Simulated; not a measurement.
Relaxation of SH2 (start shape: bent 90). Method: frozen-core CCSD(T)/def2-TZVP, restricted.

Input:
```yaml
crystal:
  periodic: [false, false, false]
  atoms:
    - { symbol: S, position_ang: [0.0, 0.0, -0.659] }
    - { symbol: H, position_ang: [0.9885, 0.0, 0.3295] }
    - { symbol: H, position_ang: [-0.9885, 0.0, 0.3295] }
basis:
  gaussian: { orbitals: def2-TZVP }
correlation:
  method: ccsd_t
scf:
  omitted_lower_state_checks: [cluster_reference, increment]
magnetization:
  spin_polarized: false
relax:
  f_tol: 0.004
  max_steps: 150
  escape_saddle: false
```

Output:

```
[...]
densities: 0.08 GiB planned
second order -4.94737478 eV of doubles, -0.00000000 eV of singles
coupled cluster: 0.07 GiB planned
cycle   1  -5.46550229 eV  change   -5.2e-1 eV  update   5.0e-2  0.01 s
cycle   2  -5.64141523 eV  change   -1.8e-1 eV  update   1.6e-2  0.00 s
cycle   3  -5.65120237 eV  change   -9.8e-3 eV  update   3.8e-3  0.00 s
cycle   4  -5.65042199 eV  change    7.8e-4 eV  update   1.0e-3  0.00 s
cycle   5  -5.65012288 eV  change    3.0e-4 eV  update   2.4e-4  0.00 s
cycle   6  -5.65012943 eV  change   -6.5e-6 eV  update   7.0e-5  0.00 s
cycle   7  -5.65013435 eV  change   -4.9e-6 eV  update   1.9e-5  0.00 s
cycle   8  -5.65012745 eV  change    6.9e-6 eV  update   4.8e-6  0.00 s
perturbative tasks: 0 of 140
perturbative tasks: 32 of 140
perturbative tasks: 64 of 140
perturbative tasks: 96 of 140
perturbative tasks: 128 of 140
perturbative correction -0.20325363 eV, -0.0074694331 hartree
the calculation of the forces begins
relax step   2: F+E_penalty+E_count = -10855.18451388 eV  Δ(F+E_penalty+E_count) = -6.899e-2 eV  max|allowed force component| = 6.666e-1 eV/Å  Δτ_max = 0.0338 Å  (37 SCF iters, accepted)
these checks for a lower state are left out or cut short: starts, cluster_reference, orbital_swaps, neighbouring_geometries, increment
integrals: 0.01 GiB planned
354 factors; integrals over basis functions are off by at most 2.8e-4 eV
mean field: 0.06 GiB planned
mean field evaluation 32: about -10849.3581 eV, gradient 1.0e-6 eV
mean field -10849.35808980 eV, -398.7065558410 hartree, gradient 1.0e-6 eV, S^2 0.000000; 0 other end points of the search recorded, 0 dependent functions left out
5 core orbitals not correlated
reference -10849.35808980 eV, -398.7065558410 hartree; 4, 4 occupied and 40, 40 virtual orbitals, 354 factors
densities: 0.08 GiB planned
second order -4.93830090 eV of doubles, -0.00000000 eV of singles
coupled cluster: 0.07 GiB planned
cycle   1  -5.45513995 eV  change   -5.2e-1 eV  update   4.9e-2  0.01 s
cycle   2  -5.62775214 eV  change   -1.7e-1 eV  update   1.6e-2  0.00 s
cycle   3  -5.63685756 eV  change   -9.1e-3 eV  update   3.7e-3  0.00 s
cycle   4  -5.63601173 eV  change    8.5e-4 eV  update   9.8e-4  0.00 s
cycle   5  -5.63571148 eV  change    3.0e-4 eV  update   2.3e-4  0.00 s
cycle   6  -5.63571629 eV  change   -4.8e-6 eV  update   6.4e-5  0.00 s
cycle   7  -5.63572086 eV  change   -4.6e-6 eV  update   1.7e-5  0.00 s
cycle   8  -5.63571434 eV  change    6.5e-6 eV  update   4.3e-6  0.00 s
perturbative tasks: 0 of 140
perturbative tasks: 32 of 140
perturbative tasks: 64 of 140
perturbative tasks: 96 of 140
perturbative tasks: 128 of 140
perturbative correction -0.20098986 eV, -0.0073862411 hartree
the calculation of the forces begins
relax step   3: F+E_penalty+E_count = -10855.19479400 eV  Δ(F+E_penalty+E_count) = -1.028e-2 eV  max|allowed force component| = 9.995e-2 eV/Å  Δτ_max = 0.0247 Å  (35 SCF iters, accepted)
these checks for a lower state are left out or cut short: starts, cluster_reference, orbital_swaps, neighbouring_geometries, increment
integrals: 0.01 GiB planned
354 factors; integrals over basis functions are off by at most 2.9e-4 eV
mean field: 0.06 GiB planned
mean field -10849.35734687 eV, -398.7065285390 hartree, gradient 1.2e-6 eV, S^2 0.000000; 0 other end points of the search recorded, 0 dependent functions left out
5 core orbitals not correlated
reference -10849.35734687 eV, -398.7065285390 hartree; 4, 4 occupied and 40, 40 virtual orbitals, 354 factors
densities: 0.08 GiB planned
second order -4.93859006 eV of doubles, -0.00000000 eV of singles
coupled cluster: 0.07 GiB planned
cycle   1  -5.45576513 eV  change   -5.2e-1 eV  update   4.9e-2  0.01 s
cycle   2  -5.62881518 eV  change   -1.7e-1 eV  update   1.6e-2  0.00 s
cycle   3  -5.63798993 eV  change   -9.2e-3 eV  update   3.7e-3  0.00 s
cycle   4  -5.63715553 eV  change    8.3e-4 eV  update   9.8e-4  0.01 s
cycle   5  -5.63685631 eV  change    3.0e-4 eV  update   2.3e-4  0.00 s
cycle   6  -5.63686178 eV  change   -5.5e-6 eV  update   6.4e-5  0.00 s
cycle   7  -5.63686567 eV  change   -3.9e-6 eV  update   1.7e-5  0.00 s
cycle   8  -5.63685977 eV  change    5.9e-6 eV  update   4.4e-6  0.00 s
perturbative tasks: 0 of 140
perturbative tasks: 32 of 140
perturbative tasks: 64 of 140
perturbative tasks: 96 of 140
perturbative tasks: 128 of 140
perturbative correction -0.20120822 eV, -0.0073942658 hartree
the calculation of the forces begins
relax step   4: F+E_penalty+E_count = -10855.19541487 eV  Δ(F+E_penalty+E_count) = -6.209e-4 eV  max|allowed force component| = 9.426e-3 eV/Å  Δτ_max = 0.0064 Å  (37 SCF iters, accepted)
these checks for a lower state are left out or cut short: starts, cluster_reference, orbital_swaps, neighbouring_geometries, increment
integrals: 0.01 GiB planned
354 factors; integrals over basis functions are off by at most 2.9e-4 eV
mean field: 0.06 GiB planned
mean field -10849.35742955 eV, -398.7065315772 hartree, gradient 2.3e-6 eV, S^2 0.000000; 0 other end points of the search recorded, 0 dependent functions left out
5 core orbitals not correlated
reference -10849.35742955 eV, -398.7065315772 hartree; 4, 4 occupied and 40, 40 virtual orbitals, 354 factors
densities: 0.08 GiB planned
second order -4.93843538 eV of doubles, -0.00000000 eV of singles
coupled cluster: 0.07 GiB planned
cycle   1  -5.45566316 eV  change   -5.2e-1 eV  update   4.9e-2  0.01 s
cycle   2  -5.62874142 eV  change   -1.7e-1 eV  update   1.6e-2  0.00 s
cycle   3  -5.63791674 eV  change   -9.2e-3 eV  update   3.7e-3  0.01 s
cycle   4  -5.63708397 eV  change    8.3e-4 eV  update   9.8e-4  0.01 s
cycle   5  -5.63678455 eV  change    3.0e-4 eV  update   2.3e-4  0.00 s
cycle   6  -5.63678993 eV  change   -5.4e-6 eV  update   6.4e-5  0.00 s
cycle   7  -5.63679420 eV  change   -4.3e-6 eV  update   1.7e-5  0.00 s
cycle   8  -5.63678789 eV  change    6.3e-6 eV  update   4.4e-6  0.00 s
perturbative tasks: 0 of 140
perturbative tasks: 32 of 140
perturbative tasks: 64 of 140
perturbative tasks: 96 of 140
perturbative tasks: 128 of 140
perturbative correction -0.20120643 eV, -0.0073941998 hartree
the calculation of the forces begins
relax step   5: F+E_penalty+E_count = -10855.19542386 eV  Δ(F+E_penalty+E_count) = -8.991e-6 eV  max|allowed force component| = 3.253e-5 eV/Å  Δτ_max = 0.0010 Å  (28 SCF iters, accepted)
these checks for a lower state are left out or cut short: cluster_reference, increment
integrals: 0.01 GiB planned
354 factors; integrals over basis functions are off by at most 2.9e-4 eV
mean field: 0.06 GiB planned
mean field evaluation 64: about -10849.3574 eV, gradient 4.8e-3 eV
mean field -10849.35742955 eV, -398.7065315772 hartree, gradient 2.3e-6 eV, S^2 0.000000; 1 other end points of the search recorded, 0 dependent functions left out
5 core orbitals not correlated
reference -10849.35742955 eV, -398.7065315772 hartree; 4, 4 occupied and 40, 40 virtual orbitals, 354 factors
densities: 0.08 GiB planned
second order -4.93843538 eV of doubles, -0.00000000 eV of singles
coupled cluster: 0.07 GiB planned
cycle   1  -5.45566316 eV  change   -5.2e-1 eV  update   4.9e-2  0.01 s
cycle   2  -5.62874142 eV  change   -1.7e-1 eV  update   1.6e-2  0.00 s
cycle   3  -5.63791674 eV  change   -9.2e-3 eV  update   3.7e-3  0.00 s
cycle   4  -5.63708397 eV  change    8.3e-4 eV  update   9.8e-4  0.01 s
cycle   5  -5.63678455 eV  change    3.0e-4 eV  update   2.3e-4  0.01 s
cycle   6  -5.63678993 eV  change   -5.4e-6 eV  update   6.4e-5  0.01 s
cycle   7  -5.63679420 eV  change   -4.3e-6 eV  update   1.7e-5  0.01 s
cycle   8  -5.63678789 eV  change    6.3e-6 eV  update   4.4e-6  0.01 s
perturbative tasks: 0 of 140
perturbative tasks: 32 of 140
perturbative tasks: 64 of 140
perturbative tasks: 96 of 140
perturbative tasks: 128 of 140
perturbative correction -0.20120643 eV, -0.0073941998 hartree
the calculation of the forces begins
Total energy: -10855.19542386 eV, -398.9210739110 hartree
Atom 0 at    -0.000000    -0.000000    -0.617394 Å, force    -0.000000     0.000000    -0.000007 eV/Å
Atom 1 at     0.970289     0.000000     0.308697 Å, force    -0.000033    -0.000000     0.000004 eV/Å
Atom 2 at    -0.970289     0.000000     0.308697 Å, force     0.000033     0.000000     0.000004 eV/Å
Dipole moment:     0.000000     0.000000     0.238217 e Å
Checks for a lower state left out: cluster_reference, increment
```

Vibrations at the relaxed geometry, end of the output:

```
cycle   4  -5.63656858 eV  change    8.3e-4 eV  update   9.8e-4  0.00 s
cycle   5  -5.63626935 eV  change    3.0e-4 eV  update   2.3e-4  0.00 s
cycle   6  -5.63627493 eV  change   -5.6e-6 eV  update   6.4e-5  0.01 s
cycle   7  -5.63627870 eV  change   -3.8e-6 eV  update   1.7e-5  0.00 s
cycle   8  -5.63627285 eV  change    5.9e-6 eV  update   4.4e-6  0.01 s
perturbative tasks: 0 of 140
perturbative tasks: 32 of 140
perturbative tasks: 64 of 140
perturbative tasks: 96 of 140
perturbative tasks: 128 of 140
perturbative correction -0.20113281 eV, -0.0073914943 hartree
the calculation of the forces begins
Total energy: -10855.19542387 eV, -398.9210739113 hartree
Atom 0 at     0.000000     0.000000    -0.617394 Å, force    -0.000000     0.000000    -0.000006 eV/Å
Atom 1 at     0.970289     0.000000     0.308697 Å, force    -0.000033     0.000000     0.000003 eV/Å
Atom 2 at    -0.970289     0.000000     0.308697 Å, force     0.000033     0.000000     0.000003 eV/Å
Dipole moment:     0.000000     0.000000     0.238217 e Å
Vibrations: 1228.69 2716.20 2730.97 cm⁻¹, zero-point energy 0.413851 eV
Checks for a lower state left out: cluster_reference, increment
```

Outcome: the intended bonds are there, in a shape that is bent, 93°; minimum. Bonds are judged by distance (1.2 times the sum of covalent radii, 1.32 for bridging hydrogen, 1.5 where pieces are held stiffly; atoms across a flat four-ring of two O, N, S or halogen bridges, and doubly bridged s-block atoms, are not joined).
